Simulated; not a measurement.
`C1=COCO1` → `O=C1CCO1`  (isomerisation)

Gas-phase electronic energies from the program, PBE0-D4/def2-TZVP geometries. CCSD(T)/CBS adds triple-zeta CCSD(T) − MP2 to the extrapolated MP2 energy (def2 sets, frozen cores). DFT in def2-TZVPP.

```json
{"level": "r2SCAN", "ΔE (kJ/mol)": "-112.8"}
{"level": "PBE0", "ΔE (kJ/mol)": "-111.9"}
```

Question: What does CCSD(T)/CBS give? (Estimate.)

Answer: the program gave: -102.3 kJ/mol. The listed levels differ from it by -10.5, -9.6 kJ/mol.

Question: What do rigid-rotor, harmonic-oscillator terms from PBE0-D4/def2-TZVP frequencies (298.15 K, 1 bar) make of the CCSD(T)/CBS value? (Estimate.)

Answer: Computed: ΔZPE = -0.3 kJ/mol, ΔH = -102.3 kJ/mol, ΔS = 4 J/(mol·K), ΔG = -103.4 kJ/mol.

Largest T1 diagnostic among the species: 0.015.

From BLYP to BHLYP (50 % exact exchange), in def2-TZVPP and without D4, ΔE moves by +8.0 kJ/mol. Leaving LDA and LC-ωPBE aside and taking each functional with its dispersion term where it has one, the values, not all of them listed here, spread over 15.1 kJ/mol, from revPBE-D4 to BHLYP-D4. LDA lies +16.1 kJ/mol from PBE without D4.

CCSD(T)/CBS has its own doubt, a few kJ/mol and more with outer-core shells, so smaller differences from it don't rank the levels.

Wall-clock times of runs on species here (9 atoms): revPBE-D4/def2-TZVPP single point (2 runs), 1.3 to 2.4 s each; PBE0-D4/def2-TZVP vibrational analysis (2 runs), 71 s to 2.4 min each. They ran on 2 to 4 threads of Arm Neoverse V1. The hosts were shared with other jobs. The program was a development build.
